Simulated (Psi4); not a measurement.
The Psi4 input:
```
memory 2 GB

molecule mol {
-1 1
  O     0.071016   -0.664560    0.191091
  C    -0.066928    0.673034   -0.090827
  C     1.358185   -1.190349    0.025896
  C    -1.445500    1.211084   -0.046957
  H     0.688640    1.129537   -0.713194
  H     1.292993   -2.255086    0.244584
  H     1.718407   -1.049417   -1.000227
  H     2.071102   -0.720744    0.714009
  H    -1.970384    1.096591   -1.004486
  H    -2.016531    0.679580    0.710337
  H    -1.426901    2.273405    0.191580
}

set basis sto-3g
set reference rhf

energy('scf')
print_variables()
```

**Question.** What does this run give for the nuclear repulsion energy, number of basis functions, total energy?

**Answer.** 
* **nuclear repulsion energy**: 125.2764 Eh
* **number of basis functions**: 27
* **total energy**: -189.8075 Eh

A gas-phase anion may not be bound at this level; its values then depend on the basis.
